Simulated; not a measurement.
Ideal-gas functions of CHF3O (`OC(F)(F)F`) at 500 K and 1 bar, from a frequency run at PBE0-D4/def2-TZVP.

Molar mass 86.01 g/mol, point group Cs (symmetry number 1), electronic degeneracy 1, moments of inertia 88.03, 89.206, 89.651 u Å². Harmonic wavenumbers (cm⁻¹, unscaled): 232, 442, 451, 605, 625, 639, 916, 1120, 1194, 1308, 1424, 3850.

Use S(trans) = R[1.5 ln M + 2.5 ln T − 1.1517]; rotational temperatures θ = 24.2544 K / I; S(rot) = R[ln(√π/σ · √(T³/θAθBθC)) + 1.5]; for each mode x = 1.438777 ν̃/T, S = R[x/(eˣ − 1) − ln(1 − e⁻ˣ)] and H = RT x/(eˣ − 1); 1 cm⁻¹ = 0.0119627 kJ/mol; R = 8.31446 J/(mol·K).

Question: By hand: the entropy, in J/(mol·K).

Answer: Translation 175.2. Rotation: θ = 0.2755, 0.2719, 0.2705 K, giving 110.9. Vibration, mode by mode: 11.83, 6.85, 6.71, 4.68, 4.47, 4.33, 2.31, 1.45, 1.22, 0.94, 0.71, 0.00, in all 45.5. Electronic 0.0. Sum 331.6 J/(mol·K).

Question: By hand: H − E and G − E in kJ/mol, counted from the electronic energy.

Answer: Zero-point energy ½ × 12806 × 0.0119627 = 76.6; thermal vibration 14.0; translation, rotation and pV give 4 RT = 16.6. H − E = 107.2 kJ/mol, and G − E = 107.2 − 500 × 331.6/1000 = -58.6 kJ/mol.

Vibration gives 14 % of the entropy. The sum counts one conformer and one mirror image; others add a mixing term.

Wall-clock times of runs on this molecule (6 atoms): PBE0-D4/def2-TZVP relaxation, 16 s; PBE0-D4/def2-TZVP vibrational analysis, 60 s. They ran on 2 threads (processor not recorded). The program was a development build.
